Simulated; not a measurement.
Input file:

```yaml
crystal:
  periodic: [false, false, false]
  atoms:
    - {symbol: Al, position_ang: [-0.000002, -0.346742, 2.667340]}
    - {symbol: C, position_ang: [0.000007, -0.237905, 0.708999]}
    - {symbol: Ga, position_ang: [-0.000001, -0.405130, -1.283680]}
    - {symbol: H, position_ang: [-0.000004, 0.989777, -2.092660]}
basis:
  gaussian: {orbitals: def2-SVP}
total_charge: 1
magnetization: {spin_polarized: true, initial_magnetization: 4}
hamiltonian: {xc: {name: B3LYP}}
correlation: {method: ccsd_t, electrons: outside_noble_gas}
```

```sh
$ dft run in.yaml --threads 1 --pin off --events-out ev --progress --plain --max-ram 2393MiB
```

The program prints:

```
675 factors; integrals over basis functions are off by at most 9.8e-4 eV
mean field evaluation 1: about -59996.3243 eV, gradient 4.0e1 eV
mean field evaluation 2: about -59996.3639 eV, gradient 4.0e1 eV
mean field evaluation 4: about -60005.8434 eV, gradient 1.1e1 eV
mean field evaluation 8: about -60007.3502 eV, gradient 5.3e-1 eV
mean field evaluation 16: about -60007.3546 eV, gradient 2.3e-3 eV
mean field evaluation 32: about -59993.3974 eV, gradient 1.7e1 eV
mean field -60007.35459067 eV, -2205.2296067615 hartree, gradient 6.4e-6 eV, S^2 6.011429; 1 other end points of the search recorded, 0 dependent functions left out
20 core orbitals not correlated: weight in the atoms' cores, before any rotation towards them, 0.995 or more for the frozen orbitals, at most 0.005 for the correlated occupied ones
reference -59942.42406941 eV, -2202.8434541164 hartree; 7, 3 occupied and 42, 46 virtual orbitals, 675 factors
second order -4.38639313 eV of doubles, -0.36440011 eV of singles
cycle   1  -5.09529422 eV  change   -3.5e-1 eV  update   8.0e-2
cycle   2  -5.27046103 eV  change   -1.8e-1 eV  update   3.4e-2
cycle   3  -5.35595636 eV  change   -8.5e-2 eV  update   1.6e-2
cycle   4  -5.36088142 eV  change   -4.9e-3 eV  update   6.0e-3
cycle   5  -5.36008272 eV  change    8.0e-4 eV  update   2.6e-3
cycle   6  -5.36008827 eV  change   -5.5e-6 eV  update   1.3e-3
cycle   7  -5.36006964 eV  change    1.9e-5 eV  update   6.7e-4
cycle   8  -5.36007691 eV  change   -7.3e-6 eV  update   3.4e-4
cycle   9  -5.36006169 eV  change    1.5e-5 eV  update   1.7e-4
cycle  10  -5.35997741 eV  change    8.4e-5 eV  update   7.3e-5
cycle  11  -5.36000428 eV  change   -2.7e-5 eV  update   3.1e-5
cycle  12  -5.35999927 eV  change    5.0e-6 eV  update   1.5e-5
cycle  13  -5.36000654 eV  change   -7.3e-6 eV  update   6.5e-6
perturbative correction -0.20522361 eV, -0.0075418286 hartree
Total energy: -59947.98929956 eV, -2203.0479725523 hartree
```

Ran on 1 thread of Arm Neoverse V1, shared host: 7 s wall, 0.27 GiB peak host memory.
